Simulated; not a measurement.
Input (PBE0/def2-QZVPP):
A basis named .json is the Basis Set Exchange file of that set.

Input:
```yaml
crystal:
  periodic: [false, false, false]
  atoms:
    - {symbol: O, position_ang: [0.13599357, 0.55950266, -0.34160035]}
    - {symbol: O, position_ang: [-0.15958912, -0.65619836, 0.39793467]}
    - {symbol: H, position_ang: [1.05373037, 0.81572862, -0.07966861]}
    - {symbol: H, position_ang: [-0.34774107, -1.27257644, -0.34513535]}
    - {symbol: H, position_ang: [-0.51722487, 1.23041339, -0.02587059]}
basis:
  gaussian:
    orbitals: def2-QZVPP.json
hamiltonian:
  xc: {name: PBE0}
total_charge: 1
```

Output:

```
Functional definition: PBE0
integrals: 0.05 GiB planned
554 factors; their error is unknown
mean field: 0.72 GiB planned
mean field evaluation 1: about -4120.6342 eV, gradient 7.3e1 eV
mean field evaluation 2: about -4117.1083 eV, gradient 8.6e1 eV
mean field evaluation 4: about -4128.8866 eV, gradient 1.5e0 eV
mean field evaluation 8: about -4128.8900 eV, gradient 7.8e-3 eV
mean field evaluation 16: about -4128.8881 eV, gradient 1.9e-5 eV
mean field -4128.88808463 eV, -151.7338384493 hartree, gradient 1.9e-5 eV, S^2 0.000000; 0 other end points of the search recorded, 0 dependent functions left out
reference -4128.88809917 eV, -151.7338389837 hartree; 9, 9 occupied and 195, 195 virtual orbitals, 554 factors
Total energy: -4128.88809917 eV, -151.7338389837 hartree
```

It need not be the lowest isomer of its formula.
